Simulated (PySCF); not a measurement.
**`[C-]#[N+]C=C`, C$_{3}$H$_{3}$N**

Geometry:
```csv
atom,x (Å),y (Å),z (Å)
C1,2.453,-0.296,0.117
N2,1.340,0.054,0.084
C3,0.051,0.474,0.050
C4,-0.970,-0.358,-0.102
H5,-0.069,1.545,0.158
H6,-1.981,0.004,-0.123
H7,-0.820,-1.419,-0.210
```

Computed with quadratic response PBE0/def2-SVPD first hyperpolarisability, Taylor convention, gas phase (PySCF). Geometry: GFN2-xTB.

Question: Give the tensor of the static β(0;0,0) in the axes of these coordinates.

Answer: In au, Taylor convention; rows are the first index (the induced dipole):
|  | xx | yy | zz | xy | xz | yz |
| --- | --- | --- | --- | --- | --- | --- |
| x | -78.6 | +8.9 | +25.0 | +25.5 | -5.4 | -0.3 |
| y | +25.5 | +4.2 | +1.1 | +8.9 | -0.3 | +0.7 |
| z | -5.4 | +0.7 | +5.1 | -0.3 | +25.0 | +1.1 |

Norm of βᵢ = ⅓ Σⱼ (βᵢⱼⱼ + βⱼᵢⱼ + βⱼⱼᵢ): 54.2 au, hyper-Rayleigh value 34.8 au.

The PySCF run behind this (7 atoms in its input) took 7 s of wall time on one thread of Arm Neoverse V1, with a peak memory of 0.44 GiB. The host was shared, so the time is rough.
